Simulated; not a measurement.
`FCC1CC1` and `OCC1CC1` differ in one atom or group.

PBE0-D4/def2-TZVP geometries, multiplicity 1. Each molecule was computed in one conformer, which needn't be the lowest.

```tsv
property	`FCC1CC1`
HOMO energy (PBE0/def2-TZVPP) / eV	-8.46
size of the dipole moment (ωB97M-V/def2-TZVPP) / D	1.91
HOMO–LUMO gap (PBE/def2-TZVPP) / eV	7.82
LUMO energy (B3LYP/def2-TZVPP) / eV	1.18
LUMO energy (ωB97M-V/def2-TZVPP) / eV	3.00
LUMO energy (PBE0/def2-TZVPP) / eV	1.53
```

Task: What does the change do to each property? (Estimate.)

Result: the program gave:
| property | `OCC1CC1` | shift |
| --- | --- | --- |
| HOMO energy (PBE0/def2-TZVPP) / eV | -7.74 | 0.72 |
| size of the dipole moment (ωB97M-V/def2-TZVPP) / D | 1.75 | -0.16 |
| HOMO–LUMO gap (PBE/def2-TZVPP) / eV | 6.46 | -1.36 |
| LUMO energy (B3LYP/def2-TZVPP) / eV | 0.85 | -0.33 |
| LUMO energy (ωB97M-V/def2-TZVPP) / eV | 2.64 | -0.36 |
| LUMO energy (PBE0/def2-TZVPP) / eV | 1.22 | -0.31 |

With PBE0 the HOMO rises by 0.72 eV and the LUMO falls by 0.31 eV, so the gap narrows by about 1.03 eV. PBE moves the HOMO by 1.01 eV and ωB97M-V by 0.61 eV. Dipoles are sizes alone; their direction can turn.

B3LYP here is the variant with VWN-RPA as its local correlation; programs differ in this.

Positive LUMOs are unbound, so they and the gaps depend on the basis.

Wall times of runs on species here (12 to 13 atoms): PBE0-D4/def2-TZVPP single point (2 runs), 2.6 to 2.9 s each; B97M-V/def2-TZVPP single point, 8.5 s; PBE0-D4/def2-TZVP relaxation (2 runs), 20 to 21 s each; PBE0-D4/def2-TZVP vibrational analysis, 2.2 min. They ran on 4 threads of Arm Neoverse V1 (where recorded). Some hosts were shared with other jobs. The program was a development build.
